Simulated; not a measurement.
**CH8AlN: single point in a Gaussian basis in Python**

The task is a single point in a Gaussian basis, for CH8AlN.

All numbers are computed with an electronic-structure code through its Python package. Level of theory: wB97X/def2-SVPD.

### 1 Starting point

Bond lengths: C1–Al2 1.990 Å, Al2–N3 1.910 Å, C1–H4 1.109 Å, C1–H5 1.109 Å, C1–H6 1.109 Å, Al2–H7 1.597 Å, Al2–H8 1.597 Å, N3–H9 1.044 Å, N3–H10 1.044 Å, N3–H11 1.044 Å. Angles (14 of 18 angles, heavy atoms first): C1–Al2–N3 109.3°, C1–Al2–H7 109.4°, C1–Al2–H8 109.4°, N3–Al2–H7 109.5°, N3–Al2–H8 109.5°, Al2–C1–H4 109.5°, Al2–C1–H5 109.4°, Al2–C1–H6 109.4°, Al2–N3–H9 109.9°, Al2–N3–H10 109.9°, Al2–N3–H11 109.9°, H7–Al2–H8 109.7°, H4–C1–H5 109.5°, H4–C1–H6 109.5°.

The script holds or builds the structure itself.

### 2 Script

run_energy.py

```python
"""Electronic structure of the CH8AlN molecule."""

import json

import dft


def main() -> None:
    system = (
        dft.Crystal.molecule()
        .atom("C", [1.5448, 0.5571, -0.0059])
        .atom("Al", [0.0566, -0.7633, -0.0633])
        .atom("N", [-1.6114, 0.1583, 0.0657])
        .atom("H", [2.5148, 0.0243, -0.0807])
        .atom("H", [1.4432, 1.2637, -0.855])
        .atom("H", [1.5026, 1.1184, 0.95])
        .atom("H", [0.1993, -1.7786, 1.1605])
        .atom("H", [0.1139, -1.5692, -1.4403])
        .atom("H", [-1.7102, 0.8263, -0.731])
        .atom("H", [-1.6545, 0.6898, 0.9637])
        .atom("H", [-2.3991, -0.5268, 0.0364])
    )

    setup = (
        system.calculation()
        .basis(gaussian="def2-SVPD")
        .functional(dft.LibraryFunctional("wB97X"))
    )
    trace = []
    result = setup.session().plan().execute(on_event=trace.append)
    report = result.report
    for event in trace:
        if event["event"] == "mean_field_evaluation" and event["data"]["evaluation"] <= 25:
            print("pass {evaluation:3d}  E = {energy_ev:.6f} eV  gradient {gradient_ev:.1e}".format(**event["data"]))

    print(f"E = {report['free_energy_ev']:.6f} eV = {report['free_energy_ev'] / 27.211386246:.7f} Ha")
    print("converged:", report["converged"], " doubts:", report["published_state_doubts"] or "none")

    field = report["mean_field"]
    print("<S^2> =", round(abs(field["state"]["spin_squared"]), 4), " all-electron relativity setting:", field["relativity"])
    print("passes:", field["passes"])
    if "symmetry" in field:
        print("occupied orbitals by irrep:", field["symmetry"]["occupied"])
    with open("ch8aln.json", "w") as handle:
        json.dump({k: report[k] for k in ("free_energy_ev", "reference_energy_ev", "n_occupied", "n_virtual")}, handle, indent=1)


if __name__ == "__main__":
    main()
```

### 3 Launch

The run is started by

```sh
$ python run_energy.py
```

The program printed:

```text
pass   1  E = -9245.891677 eV  gradient 4.3e+01
pass   2  E = -9247.849109 eV  gradient 3.2e+01
pass   3  E = -9250.129173 eV  gradient 2.2e+00
pass   4  E = -9250.142958 eV  gradient 1.2e+00
pass   5  E = -9250.146679 eV  gradient 1.9e-01
pass   6  E = -9250.148736 eV  gradient 2.1e-01
pass   7  E = -9250.148914 eV  gradient 3.6e-02
pass   8  E = -9250.152701 eV  gradient 2.0e-01
pass   9  E = -9250.152774 eV  gradient 2.9e-02
pass  10  E = -9250.152777 eV  gradient 3.2e-03
pass  11  E = -9250.152777 eV  gradient 7.8e-04
pass  12  E = -9250.152777 eV  gradient 1.7e-04
pass  13  E = -9250.152777 eV  gradient 2.6e-04
pass  14  E = -9250.152777 eV  gradient 4.3e-05
pass  15  E = -9250.152777 eV  gradient 4.3e-05
E = -9250.152733 eV = -339.9368430 Ha
converged: True  doubts: none
<S^2> = 0.0  all-electron relativity setting: none
passes: {'evaluations': 13, 'products': 13}
occupied orbitals by irrep: [{'A': 17}, {'A': 17}]
```

It took 9.9 s on 1 thread of Intel Xeon Platinum 8375C at 2.90GHz (Ice Lake), shared host; peak memory 0.33 GiB.

File ch8aln.json afterwards:

```json
{
 "free_energy_ev": -9250.152732766963,
 "reference_energy_ev": -9250.152732766963,
 "n_occupied": [
  17,
  17
 ],
 "n_virtual": [
  111,
  111
 ]
}
```

Lines on the test bed's own set-up are left out of the output.

### 4 Size and end state of the run

The report of the run holds:

```csv
item,value
SCF cycles in all,15
orbitals,128
total energy (eV),-9250.15273
```

### 5 The same input on the command line

The engine's input of that run, saved to a file, gives the whole log.

input.yaml

```yaml
crystal:
  periodic: [false, false, false]
  atoms:
    - { symbol: C, position_ang: [1.5448, 0.5571, -0.0059] }
    - { symbol: Al, position_ang: [0.0566, -0.7633, -0.0633] }
    - { symbol: "N", position_ang: [-1.6114, 0.1583, 0.0657] }
    - { symbol: H, position_ang: [2.5148, 0.0243, -0.0807] }
    - { symbol: H, position_ang: [1.4432, 1.2637, -0.855] }
    - { symbol: H, position_ang: [1.5026, 1.1184, 0.95] }
    - { symbol: H, position_ang: [0.1993, -1.7786, 1.1605] }
    - { symbol: H, position_ang: [0.1139, -1.5692, -1.4403] }
    - { symbol: H, position_ang: [-1.7102, 0.8263, -0.731] }
    - { symbol: H, position_ang: [-1.6545, 0.6898, 0.9637] }
    - { symbol: H, position_ang: [-2.3991, -0.5268, 0.0364] }
basis:
  gaussian: { orbitals: def2-SVPD }
hamiltonian:
  xc: { name: wB97X }
```

The run is started by

```sh
$ dft run input.yaml --threads 1 --pin off --max-ram 4096MiB --backend cpu --events-out ev --progress --plain --runs-dir out
```

The program printed:

```text
Warning: RAYON_NUM_THREADS=1 ignored (pool sized by the plan → 1); use --threads N
Engine: dft, x86_64-unknown-linux-gnu
Functional definition: wB97X
  parameter omega = 0.3/bohr
  parameter cx = 0.157706
  parameter cx1 = 0.726479
  parameter cx2 = 1.04760
  parameter cx3 = -5.70635
  parameter cx4 = 13.2794
  parameter css1 = -4.33879
  parameter css2 = 18.2308
  parameter css3 = -31.7430
  parameter css4 = 17.2901
  parameter cos1 = 2.37031
  parameter cos2 = -11.3995
  parameter cos3 = 6.58405
  parameter cos4 = -3.78132
  exchange = spin_sum(e_x_unif_sr(omega)*poly(b97_u_x, 1 - cx, cx1, cx2, cx3, cx4)) + cx*exact_x_sr(omega)
      + exact_x_lr(omega)
  correlation = spin_sum(e_c_pw_same_spin*poly(b97_u_same, 1, css1, css2, css3, css4))
      + integral(e_c_pw_opposite_spin*poly(b97_u_opposite, 1, cos1, cos2, cos3, cos4))
1094 factors; their error is unknown
499 factors; integrals over basis functions are off by at most 3.9e-6 eV
mean field evaluation 1: about -9245.8917 eV, gradient 4.3e1 eV
mean field evaluation 2: about -9247.8491 eV, gradient 3.2e1 eV
mean field evaluation 4: about -9250.1430 eV, gradient 1.2e0 eV
mean field evaluation 8: about -9250.1527 eV, gradient 2.0e-1 eV
mean field -9250.15277681 eV, -339.9368445690 hartree, gradient 4.3e-5 eV, S^2 0.000000; 0 other end points of the search recorded, 0 dependent functions left out
reference -9250.15273277 eV, -339.9368429505 hartree; 17, 17 occupied and 111, 111 virtual orbitals, 1094 factors
Total energy: -9250.15273277 eV, -339.9368429505 hartree
```

Run time: 9.6 s. Hardware: 1 thread of Intel Xeon Platinum 8375C at 2.90GHz (Ice Lake), shared host; peak memory 0.28 GiB.

Script and command line differ by 0.000 meV in the energy.

### 6 Summary of results

| quantity | value |
| --- | --- |
| total energy | -9250.1527 eV |

The run converged in 15 cycles with 128 orbitals. The geometry is a force-field or estimated start, not a minimum of this method, and the basis set is short of its limit. Early passes use coarser integrals and grids, so their energies can't be compared with the last.
